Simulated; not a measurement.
Results of RPBE (PAW) for diamond.

Numerical settings: plane-wave cutoff 500 eV, 8×12×1 k mesh (along the axes of the cell as run), gaussian smearing 0.02 eV, scalar-relativistic PAW data made under PBE.

Predict the surface energy of the (110) face.


* **surface energy of the (110) face**: 4.85 J/m²

Note: the PAW data were made under another functional than the one run.

The slab of 24 atoms is relaxed and unreconstructed.

The result took around 7 core-minutes (rough).

The program is a quantum-chemistry and plane-wave code.
